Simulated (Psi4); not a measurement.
# BNH3Cl (SMILES NBCl): B2PLYP/aug-cc-pVDZ (density fitting for correlation)

Aim: the vertical singlet–triplet gap of BNH3Cl at B2PLYP/aug-cc-pVDZ (density fitting for correlation), from 2 runs. 

Program for the calculation: Psi4 1.11.

### Step 1. Starting point

BNH3Cl has 6 atoms, charge 0, and is taken as a singlet. SMILES: `NBCl`. Geometry: relaxed at PBE0-D4/def2-TZVP.

Bond lengths: N1–B2 1.383 Å, B2–Cl3 1.768 Å, N1–H4 1.005 Å, N1–H5 1.006 Å, B2–H6 1.191 Å. Angles: N1–B2–Cl3 119.7°, N1–B2–H6 121.5°, Cl3–B2–H6 118.8°, B2–N1–H4 122.2°, B2–N1–H5 123.2°, H4–N1–H5 114.7°.

### Step 2. A single-point energy at B2PLYP/aug-cc-pVDZ (density fitting for correlation)

The input, bclh3n.py:

```python
import psi4

psi4.set_memory('2200 MB')
psi4.set_num_threads(1)
psi4.set_output_file('run.log', False)

m = psi4.geometry("""
N     -0.74757565    -0.01473986    -1.24343979
B      0.69844278    -0.30027748     0.91406053
Cl     1.00136587     2.24745128     3.05379742
H     -0.96716183    -1.41597179    -2.50691068
H     -1.66031337     1.59587371    -1.67845474
H      1.75517762    -2.23346731     1.37401987
units au
symmetry c1
no_reorient
no_com
""")

psi4.set_options({
    'basis': 'aug-cc-pVDZ',
    'puream': True,
    'e_convergence': 1e-09,
    'd_convergence': 1e-08,
    'scf_type': 'pk',
    'dft_radial_points': 99,
    'dft_spherical_points': 590,
    'num_frozen_docc': 7,
})

energy_value = psi4.energy("b2plyp")
print(f'b2plyp energy: {energy_value:.10f} Eh')
for k, v in sorted(psi4.core.scalar_variables().items()):
    print(f'{k:45s} {v:18.10f}')
```

On the command line:

```
$ python bclh3n.py
```

run.log:

```text
[...]
  Running in c1 symmetry.
[...]
  Nuclear repulsion =   85.398153575896458
[...]
  Multiplicity = 1
[...]
  Nalpha       = 16
  Nbeta        = 16
[...]
    Number of basis functions: 100
[...]
   @RKS iter   1:  -541.15184381955225   -3.79664e-01   6.57239e-03 ADIIS/DIIS
[...]
   @RKS iter  11:  -541.34698708123244   -3.97904e-12   4.90618e-09 DIIS
[...]
    Orbital Energies [Eh]
    ---------------------
    Doubly Occupied:
       1A   -102.906770     2A    -14.863672     3A     -9.904894
       4A     -7.542847     5A     -7.539025     6A     -7.538169
       7A     -7.158350     8A     -1.019041     9A     -0.935222
      10A     -0.622326    11A     -0.605700    12A     -0.502857
      13A     -0.434063    14A     -0.414586    15A     -0.363190
      16A     -0.354212
[...]
  @RKS Final Energy:  -541.34698708123244
   => Energetics <=
    Nuclear Repulsion Energy =             85.3981535758964583
    One-Electron Energy =                -914.3005550991060773
    Two-Electron Energy =                 306.8307152438093794
    DFT Exchange-Correlation Energy =     -19.2753008018320990
    Empirical Dispersion Energy =           0.0000000000000000
    VV10 Nonlocal Energy =                  0.0000000000000000
    Total Energy =                       -541.3469870812323279
[...]
 Multipole Moments:
 ------------------------------------------------------------------------------------
     Multipole            Electronic (a.u.)      Nuclear  (a.u.)        Total (a.u.)
 ------------------------------------------------------------------------------------
 L = 1.  Multiply by 2.5417464519 to convert [e a0] to [Debye]
 Dipole X            :        -14.8404536           14.4101066           -0.4303470
 Dipole Y            :        -34.8776294           34.5485399           -0.3290895
 Dipole Z            :        -45.8794486           44.9694347           -0.9100138
 Magnitude           :                                                    1.0590673
[...]
```

The script printed:

```text
b2plyp energy: -541.4839203034 Eh
B2PLYP DOUBLE-HYBRID CORRECTION ENERGY             -0.1369332222
B2PLYP TOTAL ENERGY                              -541.4839203034
CURRENT ENERGY                                   -541.4839203034
CURRENT REFERENCE ENERGY                         -541.3469870812
DD SOLVATION ENERGY                                 0.0000000000
DFT FUNCTIONAL TOTAL ENERGY                      -541.3469870812
DFT TOTAL ENERGY                                 -541.4839203034
DFT VV10 ENERGY                                     0.0000000000
DFT XC ENERGY                                     -19.2753008018
DOUBLE-HYBRID CORRECTION ENERGY                    -0.1369332222
GRID ELECTRONS ALPHA                               15.9999999011
GRID ELECTRONS BETA                                15.9999999011
GRID ELECTRONS TOTAL                               31.9999998021
NUCLEAR REPULSION ENERGY                           85.3981535759
ONE-ELECTRON ENERGY                              -914.3005550991
PCM POLARIZATION ENERGY                             0.0000000000
PE ENERGY                                           0.0000000000
SCF ITERATION ENERGY                             -541.3469870812
SCF ITERATIONS                                     11.0000000000
SCF TOTAL ENERGY                                 -541.3469870812
TWO-ELECTRON ENERGY                               306.8307152438
XC GRID RADIAL POINTS                              99.0000000000
XC GRID SPHERICAL POINTS                          590.0000000000
XC GRID TOTAL POINTS                           337829.0000000000
```

Run time: 13 s. Hardware: 1 thread of AMD EPYC 9R45 (Zen 5), shared host; peak memory 0.99 GiB.

### Step 3. The triplet

The input, input.in:

```
memory 2200 mb

molecule {
  0 3
  N
  B 1 R2
  Cl 2 R3 1 A3
  H 1 R4 2 A4 3 D4
  H 1 R5 4 A5 2 D5
  H 2 R6 1 A6 4 D6

  R2 = 1.382693
  R3 = 1.767892
  A3 = 119.71538
  R4 = 1.005162
  A4 = 122.18092
  D4 = 179.98562
  R5 = 1.006328
  A5 = 114.654
  D5 = -179.99702
  R6 = 1.190998
  A6 = 121.49681
  D6 = -0.00695
  symmetry c1
}

set globals {
  basis aug-cc-pVDZ
  reference uks
  puream true
  e_convergence 1e-09
  d_convergence 1e-08
  scf_type pk
  dft_radial_points 99
  dft_spherical_points 590
  num_frozen_docc 7
  maxiter 100
}

energy('b2plyp')
print_variables()
```

On the command line:

```
$ psi4 -i input.in -o input.out -n 1
```

input.out:

```text
[...]
  Running in c1 symmetry.
[...]
  Nuclear repulsion =   85.398168552901993
[...]
  Multiplicity = 3
[...]
  Nalpha       = 17
  Nbeta        = 15
[...]
    Number of basis functions: 100
[...]
   @UKS iter   1:  -540.75556751886734    1.66132e-02   8.03269e-03 ADIIS/DIIS
[...]
   @UKS iter  20:  -541.08322057151338   -4.32010e-12   5.90868e-09 DIIS
[...]
   @S^2 Observed:                2.011022044E+00
[...]
    Orbital Energies [Eh]
    ---------------------
    Alpha Occupied:
       1A   -103.014647     2A    -14.822756     3A    -10.007556
       4A     -7.655542     5A     -7.640799     6A     -7.637920
       7A     -7.108481     8A     -1.034726     9A     -0.978442
      10A     -0.630873    11A     -0.584556    12A     -0.535306
      13A     -0.483405    14A     -0.472383    15A     -0.453146
      16A     -0.363198    17A     -0.108923
    Alpha Virtual:
      18A      0.013205    19A      0.028636    20A      0.030594
      21A      0.044742    22A      0.056768    23A      0.071183
      24A      0.083085    25A      0.110473    26A      0.119769
[...]
  @UKS Final Energy:  -541.08322057151338
   => Energetics <=
    Nuclear Repulsion Energy =             85.3981685529019927
    One-Electron Energy =                -913.0724579929205902
    Two-Electron Energy =                 305.8383506271000556
    DFT Exchange-Correlation Energy =     -19.2472817585948981
    Empirical Dispersion Energy =           0.0000000000000000
    VV10 Nonlocal Energy =                  0.0000000000000000
    Total Energy =                       -541.0832205715134933
  UHF NO Occupations:
  HONO-2 :   15  A 1.9970940
  HONO-1 :   16  A 1.0000000
[...]
 Multipole Moments:
 ------------------------------------------------------------------------------------
     Multipole            Electronic (a.u.)      Nuclear  (a.u.)        Total (a.u.)
 ------------------------------------------------------------------------------------
 L = 1.  Multiply by 2.5417464519 to convert [e a0] to [Debye]
 Dipole X            :         -0.0000639           -0.0000795           -0.0001434
 Dipole Y            :         -3.6191524            3.1514198           -0.4677326
 Dipole Z            :          3.7382130           -3.9451271           -0.2069141
 Magnitude           :                                                    0.5114560
[...]
```

Run time: 29 s. Hardware: 1 thread of AMD EPYC 9R45 (Zen 5), shared host; peak memory 0.99 GiB.

### Step 4. What came out

At B2PLYP/aug-cc-pVDZ (density fitting for correlation), 7 core orbitals frozen:

| quantity | value |
| --- | --- |
| singlet: total energy | -541.48392 Eh |
| singlet: HOMO energy (SCF part's orbitals) | -9.64 eV |
| singlet: LUMO energy (SCF part's orbitals) | 0.20 eV |
| singlet: HOMO–LUMO gap (SCF part's orbitals) | 9.83 eV |
| triplet: total energy | -541.22122 Eh |
| triplet: HOMO energy (SCF part's orbitals) (highest over α and β) | -2.96 eV |
| triplet: ⟨S²⟩ | 2.011 |
| vertical energy of the triplet above the singlet | 7.149 eV |

In words: At this shape the triplet lies 7.15 eV (165 kcal/mol) above the singlet.
